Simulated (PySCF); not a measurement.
Complexes of chlorine monofluoride

Gas-phase complexes of chlorine monofluoride, each in one structure from a short search with a few starts, optimised by PBE0-D3(BJ)/def2-SVPD or PBE0-D3(BJ)/def2-TZVPD; other ways of binding may lie lower. Energies in kcal/mol, wB97M-D3(BJ)/def2-TZVPD, counterpoise-corrected (PySCF): interaction is complex less parts frozen as they stand in it, binding adds what it costs to deform them. Contacts are written partner···chlorine monofluoride; electrostatic, Pauli and orbital are terms of the uncorrected same energy, whose rest is dispersion or correlation.

2 other partners are left out, for which the search missed the form known or expected to bind best.

Frequency runs check only 2 of the 8 structures; these show no clear imaginary mode. 1 further partner within 0.25 kcal/mol of a listed one is not ranked.

Question: Order these partners of chlorine monofluoride by binding energy, strongest first: formaldehyde, ammonia, hydrogen cyanide, carbon monoxide, ethylene, acetylene, methylamine, bromide.

Answer: bromide (-25.6), methylamine (-13.4), ammonia (-10.1), formaldehyde (-5.3), hydrogen cyanide (-4.1), ethylene (-3.8), acetylene (-3.2), carbon monoxide (6.8).
```json
{"partner": "bromide", "contact": "Br···Cl", "distance (Å)": "2.43", "binding": "-25.6", "interaction": "-39.5", "electrostatic": "-62.4", "Pauli": "97.5", "orbital": "-74.1"}
{"partner": "methylamine", "contact": "N···Cl", "distance (Å)": "2.14", "binding": "-13.4", "interaction": "-16.5", "electrostatic": "-53.2", "Pauli": "83.2", "orbital": "-45.1"}
{"partner": "ammonia", "contact": "N···Cl", "distance (Å)": "2.21", "binding": "-10.1", "interaction": "-12.1", "electrostatic": "-42.6", "Pauli": "64.7", "orbital": "-33.3"}
{"partner": "formaldehyde", "contact": "O···Cl", "distance (Å)": "2.37", "binding": "-5.3", "interaction": "-5.5", "electrostatic": "-16.1", "Pauli": "22.8", "orbital": "-11.3"}
{"partner": "hydrogen cyanide", "contact": "N···Cl", "distance (Å)": "2.46", "binding": "-4.1", "interaction": "-4.1", "electrostatic": "-12.9", "Pauli": "18.1", "orbital": "-8.7"}
{"partner": "ethylene", "contact": "C···Cl", "distance (Å)": "2.53", "binding": "-3.8", "interaction": "-4.9", "electrostatic": "-23.9", "Pauli": "42.3", "orbital": "-21.8"}
{"partner": "acetylene", "contact": "C···Cl", "distance (Å)": "2.66", "binding": "-3.2", "interaction": "-3.5", "electrostatic": "-14.1", "Pauli": "23.5", "orbital": "-11.7"}
{"partner": "carbon monoxide", "contact": "C···Cl", "distance (Å)": "1.75", "binding": "6.8", "interaction": "0.6", "electrostatic": "-112.1", "Pauli": "262.0", "orbital": "-148.8"}
```

Timing: 11 timed runs behind this (inputs of 3 to 9 atoms) took 12 s to 4.2 min of wall time each (median 27 s), on one thread of various Arm Neoverse and Intel Xeon processors. The hosts were shared with other jobs.
